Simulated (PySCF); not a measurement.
# [NH3]+ (SMILES [NH3+]) at NEVPT2(3,3)/SBKJC (core potential)

Aim: the energy change on altering one bond length of [NH3]+ at NEVPT2(3,3)/SBKJC (core potential), from 2 runs. Input form: a Python script.

Program for the calculation: PySCF 2.14.0.

12 further runs of the same task are left out: 1 that didn't finish, 11 set aside as unsound or not needed.

### Step 1. Starting point

[NH3]+ has 4 atoms, charge +1, and is taken as a doublet. As SMILES, `[NH3+]`. The shape is that of a GFN2-xTB optimisation.

Bond lengths: N1–H2 1.028 Å, N1–H3 1.028 Å, N1–H4 1.028 Å. Angles: H2–N1–H3 120.0°, H2–N1–H4 120.0°, H3–N1–H4 120.0°.

### Step 2. A single-point energy at NEVPT2(3,3)/SBKJC (core potential)

calc.py reads:

```python
# [NH3+]
import numpy
from pyscf import gto, scf, mp, mcscf, mrpt

mol = gto.Mole()
mol.atom = '''
N    0.000140  -0.000820  -0.000330
H    0.510700  -0.238750   0.859300
H   -0.995460  -0.239520  -0.089810
H    0.484620   0.479080  -0.769160
'''
mol.charge = 1
mol.verbose = 4
mol.ecp = {'N': 'sbkjc'}
mol.max_memory = 1860
mol.spin = 1
mol.basis = 'sbkjc'
mol.build()

calc0 = mol.ROHF()
calc0.conv_tol = 1e-10
calc0.kernel()
if not calc0.converged:
    calc0 = calc0.newton().run(calc0.mo_coeff, calc0.mo_occ)

pt = mp.MP2(scf.addons.convert_to_uhf(calc0)).run()
noons, natorbs = mcscf.addons.make_natural_orbitals(pt)
print('natural occupations', numpy.round(noons[:40], 4))
cas = mcscf.CASSCF(calc0, 3, 3)
cas.fix_spin_(ss=0.75)
cas.natorb = True
cas.kernel(natorbs)
e_pt2 = mrpt.NEVPT(cas).kernel()
etot = cas.e_tot + e_pt2
print('E(%s) = %.9f' % ('NEVPT2', etot))
```

Command:

```
$ OMP_NUM_THREADS=1 python calc.py
```

The log of the run:

```text
PySCF version 2.14.0

[INPUT] num. atoms = 4
[INPUT] num. electrons = 7
[INPUT] charge = 1
[INPUT] spin (= nelec alpha-beta = 2S) = 1
[INPUT] symmetry False subgroup None
[INPUT] Mole.unit = angstrom
[INPUT] Symbol           X                Y                Z      unit          X                Y                Z       unit  Magmom
[INPUT]  1 N      0.000140000000  -0.000820000000  -0.000330000000 AA    0.000264561657  -0.001549575422  -0.000623609621 Bohr   0.0
[INPUT]  2 H      0.510700000000  -0.238750000000   0.859300000000 AA    0.965083131815  -0.451172112240   1.623841658839 Bohr   0.0
[INPUT]  3 H     -0.995460000000  -0.239520000000  -0.089810000000 AA   -1.881146767960  -0.452627201356  -0.169716303247 Bohr   0.0
[INPUT]  4 H      0.484620000000   0.479080000000  -0.769160000000 AA    0.915799074487   0.905329991757  -1.453501745970 Bohr   0.0

nuclear repulsion = 8.61547113591392
number of shells = 10
number of NR pGTOs = 25
number of NR cGTOs = 14
basis = sbkjc
ecp = {'N': 'sbkjc'}

******** <class 'pyscf.scf.rohf.ROHF'> ********
method = ROHF
initial guess = minao
damping factor = 0
level_shift factor = 0
DIIS = <class 'pyscf.scf.diis.CDIIS'>
diis_start_cycle = 1
diis_space = 8
diis_damp = 0
SCF conv_tol = 1e-10
SCF conv_tol_grad = None
SCF max_cycles = 50
direct_scf = True
direct_scf_tol = 1e-13
num. doubly occ = 3  num. singly occ = 1
Set gradient conv threshold to 1e-05
init E= -10.2283220940426
  HOMO = -0.0564504996580049  LUMO = 0.199826352265073  gap/eV = 6.97365
cycle= 1 E= -10.8733047330567  delta_E= -0.645  |g|= 0.788  |ddm|= 1.57
[... 16 lines left out ...]
converged SCF energy = -11.0852740715828
[... 33 lines left out ...]
sorting_mo_energy = False
[... 24 lines left out ...]
1-step CASSCF converged in   5 macro ( 49 JK  14 micro) steps
[... 1 line left out ...]
Natural occ [1.98830054 1.         0.01169946]
Natural orbital (expansion on meta-Lowdin AOs) in CAS space
               #1        #2        #3
0 N 2s          -0.00009  -0.00112   0.00005
0 N 3s          -0.00002  -0.00030  -0.00003
0 N 2px         -0.01105  -0.24042   0.00929
[... 10 lines of this table left out ...]
3 H 2s          -0.03278  -0.00009  -0.08702
<CAS-nat-orb|mo-hf>  3      3       -0.98951084
<CAS-nat-orb|mo-hf>  4      4        0.99999930
<CAS-nat-orb|mo-hf>  5      6        0.73212501
<CAS-nat-orb|mo-hf>  5      12      -0.52139068
CASSCF energy = -11.0965868272827
CASCI E = -11.0965868272827  E(CI) = -4.74230080137177  S^2 = 0.7500000

******** <class 'pyscf.mrpt.nevpt2.NEVPT'> ********
NEVPT2 (2e+1e, 3o), ncore = 2, nvir = 9
root = 0
Natural occ [1.98830054 1.         0.01169946]
Natural orbital (expansion on meta-Lowdin AOs) in CAS space
               #1        #2        #3
0 N 2s          -0.00009  -0.00112   0.00005
0 N 3s          -0.00002  -0.00030  -0.00003
0 N 2px         -0.01105  -0.24042   0.00929
[... 10 lines of this table left out ...]
3 H 2s          -0.03278  -0.00009  -0.08702
<CAS-nat-orb|mo-hf>  3      3       -0.98951084
<CAS-nat-orb|mo-hf>  4      4        0.99999930
<CAS-nat-orb|mo-hf>  5      6        0.73212501
<CAS-nat-orb|mo-hf>  5      12      -0.52139068
Sr    (-1)',   E = -0.00428943753340
Si    (+1)',   E = -0.00000001201413
Sijrs (0)  ,   E = -0.02338401986883
Sijr  (+1) ,   E = -0.00081148104821
Srsi  (-1) ,   E = -0.01284409494619
Srs   (-2) ,   E = -0.00331675068695
Sij   (+2) ,   E = -0.00075037646556
Sir   (0)' ,   E = -0.02532090708797
Nevpt2 Energy = -0.070717079651237
E(NEVPT2) = -11.167303907
```

It took 0.81 s on 1 thread of Arm Neoverse V2, shared host; peak memory 0.12 GiB.

### Step 3. The distorted shape, same level

calc.py reads:

```python
import numpy
from pyscf import gto, scf, mp, mcscf, mrpt

mol = gto.M(
    atom='N -0.242091 -0.240761 0.384071; H 0.268469 -0.478691 1.243701; H -1.237691 -0.479461 0.294591; H 0.484620 0.479080 -0.769160',
    ecp={'N': 'sbkjc'},
    spin=1,
    basis='sbkjc',
    max_memory=1860,
    charge=1,
    verbose=3,
)

mf = mol.ROHF()
mf.conv_tol = 1e-10
mf.kernel()
if not mf.converged:
    mf = mf.newton().run(mf.mo_coeff, mf.mo_occ)

pt = mp.MP2(scf.addons.convert_to_uhf(mf)).run()
noons, natorbs = mcscf.addons.make_natural_orbitals(pt)
print('natural occupations', numpy.round(noons[:40], 4))
cas = mcscf.CASSCF(mf, 3, 3)
cas.fix_spin_(ss=0.75)
cas.natorb = True
cas.kernel(natorbs)
e_pt2 = mrpt.NEVPT(cas).kernel()
etot = cas.e_tot + e_pt2
print('E(%s) = %.9f' % ('NEVPT2', etot))
```

Command:

```
$ OMP_NUM_THREADS=1 python calc.py
```

The log of the run:

```text
converged SCF energy = -10.9907127166139
E(UMP2) = -11.0790631591486  E_corr = -0.0883504425347604
E(SCS-UMP2) = -11.0834181522724  E_corr = -0.0927054356585533
natural occupations [1.9895e+00 1.9798e+00 1.9648e+00 9.9420e-01 3.1300e-02 1.6000e-02
 1.1300e-02 6.3000e-03 2.6000e-03 2.2000e-03 1.2000e-03 3.0000e-04
 2.0000e-04 1.0000e-04]
CASSCF energy = -11.0263693183749
CASCI E = -11.0263693183749  E(CI) = -4.36322451175501  S^2 = 0.7500000
Sr    (-1)',   E = -0.00425558910755
Si    (+1)',   E = -0.00027784459384
Sijrs (0)  ,   E = -0.02815616644152
Sijr  (+1) ,   E = -0.00155200986906
Srsi  (-1) ,   E = -0.01447898492353
Srs   (-2) ,   E = -0.00208603230169
Sij   (+2) ,   E = -0.00017205486047
Sir   (0)' ,   E = -0.01377012419497
Nevpt2 Energy = -0.064748806292628
E(NEVPT2) = -11.091118125
```

Wall time 0.68 s (1 thread of Arm Neoverse V2, shared host); peak memory 0.12 GiB.

### Step 4. What came out

Level: NEVPT2(3,3)/SBKJC (core potential).

```
                                                         quantity         value
                                        first shape: total energy  -11.16730 Eh
                                    distorted shape: total energy  -11.09112 Eh
energy change with the N1–H4 bond stretched from 1.028 to 1.541 Å      2.073 eV
```

With the N1–H4 bond stretched from 1.028 to 1.541 Å the energy rises by 2.07 eV (200 kJ/mol). The first shape isn't relaxed at this level, so the change isn't measured from a minimum. Mulliken charges (first shape) of the mean-field density run from -0.39 on N1 to +0.46 on H2; they depend strongly on the basis.
